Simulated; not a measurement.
Two structures of C₂H₄Cl₂, singlet, reached by relaxing down either side of one saddle point (PBE0-D4/def2-TZVP). Energies are electronic, without zero-point energy. Program: an electronic-structure code. Basis: def2-TZVPP and def2-QZVPP. Cores are frozen in the correlated methods. Extrapolation: Hartree–Fock as exp(−7.88 √X), correlation as X^−2.97. First:

```json
{"atom": "Cl1", "x (Å)": "-1.7285", "y (Å)": "0.2398", "z (Å)": "-1.1721"}
{"atom": "C2", "x (Å)": "-0.3710", "y (Å)": "-0.5633", "z (Å)": "-0.3554"}
{"atom": "H3", "x (Å)": "0.2591", "y (Å)": "-1.0036", "z (Å)": "-1.1269"}
{"atom": "H4", "x (Å)": "-0.7943", "y (Å)": "-1.3584", "z (Å)": "0.2605"}
{"atom": "C5", "x (Å)": "0.4141", "y (Å)": "0.3760", "z (Å)": "0.5181"}
{"atom": "Cl6", "x (Å)": "1.3069", "y (Å)": "1.5922", "z (Å)": "-0.4191"}
{"atom": "H7", "x (Å)": "1.1513", "y (Å)": "-0.1930", "z (Å)": "1.0869"}
{"atom": "H8", "x (Å)": "-0.2376", "y (Å)": "0.9101", "z (Å)": "1.2081"}
```

Second:

```
8
angstrom
Cl -2.5972 1.2117 -0.1841
C 0.3505 -0.8665 -0.3027
H 0.4075 -0.8340 -1.3837
H -0.1471 -1.7087 0.1631
C 0.8857 0.0751 0.4585
Cl 1.7062 1.4462 -0.1666
H 0.8483 0.0582 1.5408
H -1.4541 0.6179 -0.1253
```

(1) Which bonds change from the first to the second?

(2) Give the saddle point's structure and its height above each. (Judge from chemistry; the value comes from the calculation.)

No T1 diagnostic of these runs exceeds 0.023.

## Answers

(1) C₂H₄Cl₂ (ClCCCl) → C₂H₃Cl (C=CCl) + HCl; bonds formed: Cl1–H8; bonds broken: Cl1–C2, C5–H8.

(2) By the calculation: 277.2 kJ/mol above the first and 208.7 kJ/mol above the second (CCSD(T) at an estimated basis limit (MP2 extrapolated from triple and quadruple zeta, plus CCSD(T) − MP2 in triple zeta)).
```csv
atom,x (Å),y (Å),z (Å)
Cl1,-2.1453,0.4772,-0.4701
C2,0.0168,-0.6964,-0.3392
H3,0.1067,-0.6718,-1.4167
H4,-0.4905,-1.5399,0.1089
C5,0.6230,0.2572,0.4701
Cl6,1.7066,1.4249,-0.2104
H7,0.7727,0.0643,1.5257
H8,-0.5900,0.6845,0.3317
```

For scale, one of the runs: CCSD(T)/def2-TZVPP, 202 basis functions, launched by `dft run in.yaml --threads 4 --pin off --events-out ev --progress --plain --max-ram 9574MiB`. Hardware: 4 CPU threads of a Oxide Virtual Turin-like, shared host. Wall time 36 s; peak host memory 2.4 GiB.
